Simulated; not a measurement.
`c1cnoc1`, relaxed with RKS PBE0-D4/def2-TZVP in the Gaussian-basis code of the program from a PBE-D4/def2-SVP geometry. The force threshold is 0.005 eV/Å; the program also tests the step.

The species carries charge 0 and has multiplicity 1.

Start:

```xyz
8

C    -0.024   -0.787   -0.060
C     1.053    0.120   -0.292
N     0.705    1.379   -0.080
O    -0.632    1.330    0.299
C    -1.051    0.048    0.304
H    -0.035   -1.878   -0.153
H     2.082   -0.100   -0.607
H    -2.098   -0.112    0.589
```

```tsv
step	energy (eV)	largest force (eV/Å)	largest move (Å)
1	-6690.0844	0.903	0.000
2	-6690.1364	0.400	0.024
3	-6690.1406	0.154	0.015
4	-6690.1425	0.058	0.011
5	-6690.1427	0.016	0.002
6	-6690.1427	0.004	0.000
```

End:

```xyz
8

C    -0.028   -0.778   -0.060
C     1.043    0.120   -0.288
N     0.696    1.358   -0.080
O    -0.624    1.314    0.294
C    -1.036    0.047    0.301
H    -0.041   -1.850   -0.150
H     2.056   -0.095   -0.597
H    -2.065   -0.116    0.581
```

Run time 10 s (4 threads of an Arm Neoverse V2 on a shared host); peak host memory 0.36 GiB.
